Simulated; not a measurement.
Job for the program: R-RI-MP2/aug-cc-pVTZ on CH2O2 (SMILES O=CO) with ghost functions, monomers drawn apart or pushed together. Files ending in .json are basis or fitting sets from the Basis Set Exchange.

Input:
```yaml
crystal:
  periodic: [false, false, false]
  atoms:
    - {symbol: O, position_ang: [1.20814972, -0.65972372, 4.55099389]}
    - {symbol: C, position_ang: [0.38919193, 0.06832980, 5.03482159]}
    - {symbol: O, position_ang: [-0.53114344, 0.76505351, 4.35080339]}
    - {symbol: H, position_ang: [0.27911172, 0.26560806, 6.10886513]}
    - {symbol: H, position_ang: [-0.41288776, 0.57378916, 3.40421787]}
basis:
  gaussian:
    orbitals: aug-cc-pVTZ
    fitting: {mean_field: def2-universal-JKFIT, correlation: aug-cc-pVTZ-RIFIT.json}
    ghost_atoms:
      - {symbol: C, position_ang: [-0.06824196, 0.02252586, 0.09792465]}
      - {symbol: H, position_ang: [0.13407611, -0.23224213, -0.94107395]}
      - {symbol: H, position_ang: [0.63390243, -0.50677111, 0.74136427]}
      - {symbol: H, position_ang: [0.04871745, 1.09984186, 0.22239125]}
      - {symbol: H, position_ang: [-1.09088199, -0.27278662, 0.33653979]}
magnetization: {spin_polarized: false}
correlation: {method: mp2, electrons: outside_noble_gas}
scf: {lower_state_search: off}
```

It printed:

```
WARN dft: RAYON_NUM_THREADS=1 ignored (pool sized by the plan → 1); use --threads N
Functional definition: HF
these checks for a lower state are left out or cut short: stability, starts, cluster_reference, orbital_swaps, neighbouring_geometries, increment
integrals: 0.34 GiB planned
412 factors; integrals over basis functions are off by at most 9.7e-1 eV
mean field: 0.56 GiB planned
mean field evaluation 1: about -5135.7483 eV, gradient 4.1e1 eV
mean field evaluation 2: about -5137.5454 eV, gradient 2.8e1 eV
mean field evaluation 4: about -5138.7073 eV, gradient 1.8e0 eV
mean field evaluation 8: about -5138.7169 eV, gradient 8.6e-7 eV
mean field -5138.71687572 eV, -188.8443620352 hartree, gradient 8.6e-7 eV, S^2 0.000000; 0 other end points of the search recorded, 0 dependent functions left out
3 core orbitals not correlated
700 factors; their error is unknown
reference -5138.71687572 eV, -188.8443620352 hartree; 9, 9 occupied and 310, 310 virtual orbitals, 700 factors
second order -17.47479586 eV of doubles, -0.00000000 eV of singles
Total energy: -5156.19167158 eV, -189.4865489383 hartree
Checks for a lower state left out: stability, starts, cluster_reference, orbital_swaps, neighbouring_geometries, increment
```

The run converged.

Cost: very roughly 4 core-seconds.
